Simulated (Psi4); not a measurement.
# HF/pcseg-4 (density fitting, sweep point 5) run of CH6N+ (methanamine, conjugate acid)

Aim: the vertical electron affinity of CH6N+ (methanamine, conjugate acid) at HF/pcseg-4 (density fitting, sweep point 5), from 2 runs. 

Program for the calculation: Psi4 1.11.

### 1 The system as given

CH6N+: 8 atoms, total charge +1, spin state singlet. SMILES: `C[NH3+]`. The coordinates come from a PBE0-D4/def2-TZVP relaxation.

Bond lengths: C1–N2 1.497 Å, C1–H3 1.087 Å, C1–H4 1.088 Å, C1–H5 1.087 Å, N2–H6 1.023 Å, N2–H7 1.023 Å, N2–H8 1.023 Å. Some angles: C1–N2–H6 111.4°, C1–N2–H7 111.4°, C1–N2–H8 111.4°, N2–C1–H3 108.5°, N2–C1–H4 108.5°, N2–C1–H5 108.5°, H6–N2–H7 107.4°, H6–N2–H8 107.4°, H7–N2–H8 107.4°, H3–C1–H4 110.4°.

### 2 A single-point energy at HF/pcseg-4 (density fitting, sweep point 5)

Contents of calc.inp:

```
memory 1.6 GB

molecule {
  1 1
  C     -0.225100     0.293000    -0.663400
  N      0.218700    -0.284600     0.644500
  H     -0.041000    -0.440800    -1.444600
  H     -1.286800     0.519400    -0.597800
  H      0.345600     1.199300    -0.851500
  H      0.065500     0.371300     1.413900
  H      1.214900    -0.515300     0.632300
  H     -0.291800    -1.142300     0.866700
  symmetry c1
}

set basis pcseg-4
set reference rhf
set puream true
set scf_type df

E, wfn = energy('scf', return_wfn=True)
```

Command:

```console
$ psi4 -n 1 calc.inp calc.out
```

calc.out:

```text
[...]
  Running in c1 symmetry.
[...]
  Nuclear repulsion =   47.967518291850354
[...]
  Multiplicity = 1
[...]
  Nalpha       = 9
  Nbeta        = 9
[...]
    Number of basis functions: 568
[...]
   @DF-RHF iter   1:   -95.54673894725283   -9.29431e-02   6.12709e-04 ADIIS/DIIS
[...]
   @DF-RHF iter   7:   -95.62571761115126   -2.09513e-07   1.81092e-07 DIIS
[...]
    Orbital Energies [Eh]
    ---------------------
    Doubly Occupied:
       1A    -15.911329     2A    -11.490298     3A     -1.528874
       4A     -1.176481     5A     -0.987832     6A     -0.987799
       7A     -0.868304     8A     -0.781634     9A     -0.781573
[...]
  @DF-RHF Final Energy:   -95.62571761115126
   => Energetics <=
    Nuclear Repulsion Energy =             47.9675182918503538
    One-Electron Energy =                -218.1582779589902543
    Two-Electron Energy =                  74.5650420559886413
    Total Energy =                        -95.6257176111512592
[...]
 Multipole Moments:
 ------------------------------------------------------------------------------------
     Multipole            Electronic (a.u.)      Nuclear  (a.u.)        Total (a.u.)
 ------------------------------------------------------------------------------------
 L = 1.  Multiply by 2.5417464519 to convert [e a0] to [Debye]
 Dipole X            :          0.3106593           -0.0591378            0.2515215
 Dipole Y            :         -0.4040231            0.0767526           -0.3272705
 Dipole Z            :          0.9151310           -0.1740875            0.7410434
 Magnitude           :                                                    0.8482420
[...]
```

Wall time 53 s (1 thread of AMD EPYC 7B13 (Zen 3), shared host); peak memory 1.4 GiB.

### 3 Doublet neutral CH6N

Contents of job.inp:

```
memory 1600 mb

molecule molecule1 {
  0 2
  C     -0.225100     0.293000    -0.663400
  N      0.218700    -0.284600     0.644500
  H     -0.041000    -0.440800    -1.444600
  H     -1.286800     0.519400    -0.597800
  H      0.345600     1.199300    -0.851500
  H      0.065500     0.371300     1.413900
  H      1.214900    -0.515300     0.632300
  H     -0.291800    -1.142300     0.866700
  symmetry c1
}

set reference uhf
set puream true
set scf_type df
set maxiter 150

energy('hf/pcseg-4')
```

Command:

```console
$ psi4 -i job.inp -o job.out -n 1
```

job.out:

```text
[...]
  Running in c1 symmetry.
[...]
  Nuclear repulsion =   47.967518291850354
[...]
  Multiplicity = 2
[...]
  Nalpha       = 10
  Nbeta        = 9
[...]
    Number of basis functions: 568
[...]
   @DF-UHF iter   1:   -95.62899526982171   -1.75199e-01   7.47541e-04 ADIIS/DIIS
[...]
   @DF-UHF iter   9:   -95.75432514450443   -3.54402e-07   1.87126e-07 DIIS
[...]
   @S^2 Observed:                7.508762804E-01
[...]
    Orbital Energies [Eh]
    ---------------------
    Alpha Occupied:
       1A    -15.701152     2A    -11.316245     3A     -1.332262
       4A     -0.998654     5A     -0.784062     6A     -0.784028
       7A     -0.683113     8A     -0.605776     9A     -0.605717
      10A     -0.132241
    Alpha Virtual:
      11A      0.038685    12A      0.038687    13A      0.044429
      14A      0.084912    15A      0.086886    16A      0.086888
      17A      0.100266    18A      0.100267    19A      0.161965
      20A      0.165588    21A      0.165590    22A      0.173166
      23A      0.209851    24A      0.209856    25A      0.248626
[...]
  @DF-UHF Final Energy:   -95.75432514450443
   => Energetics <=
    Nuclear Repulsion Energy =             47.9675182918503538
    One-Electron Energy =                -221.7289725273145677
    Two-Electron Energy =                  78.0071290909597792
    Total Energy =                        -95.7543251445044348
  UHF NO Occupations:
  HONO-2 :    8  A 1.9998708
  HONO-1 :    9  A 1.9998707
[...]
 Multipole Moments:
 ------------------------------------------------------------------------------------
     Multipole            Electronic (a.u.)      Nuclear  (a.u.)        Total (a.u.)
 ------------------------------------------------------------------------------------
 L = 1.  Multiply by 2.5417464519 to convert [e a0] to [Debye]
 Dipole X            :         -0.3808505           -0.0591378           -0.4399883
 Dipole Y            :          0.4954969            0.0767526            0.5722495
 Dipole Z            :         -1.1217070           -0.1740875           -1.2957945
 Magnitude           :                                                    1.4832878
[...]
```

Run time: 95 s. Hardware: 1 thread of AMD EPYC 7B13 (Zen 3), shared host; peak memory 1.4 GiB.

### 4 Summary of results

At HF/pcseg-4 (density fitting, sweep point 5):

```
                                                quantity         value
                             singlet CH6N+: total energy  -95.62572 Eh
                              singlet CH6N+: HOMO energy     -21.27 eV
                              singlet CH6N+: LUMO energy      -3.41 eV
                            singlet CH6N+: HOMO–LUMO gap      17.86 eV
                      doublet neutral CH6N: total energy  -95.75433 Eh
                     doublet neutral CH6N: dipole moment        3.77 D
doublet neutral CH6N: HOMO energy (highest over α and β)      -3.60 eV
 doublet neutral CH6N: LUMO energy (lowest over α and β)       0.99 eV
                              doublet neutral CH6N: ⟨S²⟩         0.751
     vertical electron affinity (to the doublet neutral)      3.500 eV
```

**Reading.** At fixed nuclei the extra electron is bound by 3.50 eV (81 kcal/mol). 
